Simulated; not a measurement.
Program: an electronic-structure code.

Input:

```yaml
crystal:
  periodic: [false, false, false]
  atoms:
    - { symbol: B, position_ang: [-0.014317, 0.010256, 0.056755] }
    - { symbol: H, position_ang: [-0.394627, 0.484162, 1.102092] }
    - { symbol: H, position_ang: [1.139254, 0.207436, -0.220171] }
    - { symbol: H, position_ang: [-0.799348, 0.049958, -0.853585] }
    - { symbol: O, position_ang: [0.009785, -1.690091, 0.401907] }
    - { symbol: H, position_ang: [-0.88811, -1.934647, 0.683847] }
    - { symbol: H, position_ang: [0.581764, -1.814576, 1.178355] }
basis:
  gaussian: { orbitals: "6-31G*" }
hamiltonian:
  xc: b3lyp
  dispersion: d4
neb:
  order_check: false
  images: 9
  f_tol: 0.05
  max_iterations: 8
  final_atoms:
    - { symbol: B, position_ang: [-0.014317, 0.010256, 0.056755] }
    - { symbol: H, position_ang: [-0.394627, 0.484162, 1.102092] }
    - { symbol: H, position_ang: [1.139254, 0.207436, -0.220171] }
    - { symbol: H, position_ang: [-0.799348, 0.049958, -0.853585] }
    - { symbol: O, position_ang: [0.009785, -1.690091, 0.401907] }
    - { symbol: H, position_ang: [-0.88811, -1.934647, 0.683847] }
    - { symbol: H, position_ang: [0.581764, -1.814576, 1.178355] }
  initial_path: idpp
```

Run as:

```bash
$ dft run input.yaml --threads 1 --pin off --max-ram 2048MiB --backend cpu --events-out ev --progress --plain --runs-dir out
```

Does this input run?

The input was rejected before any iteration.

```
Error: invalid value for `neb.final_atoms`: is identical to crystal.atoms — the two endpoints must differ for a path to exist
```

The B3LYP-D4/6-31G* path search behind this (7 atoms in its input) lasted 0.03 s of wall time on one thread of Arm Neoverse V2. The host was shared with other jobs. The program was a development build.
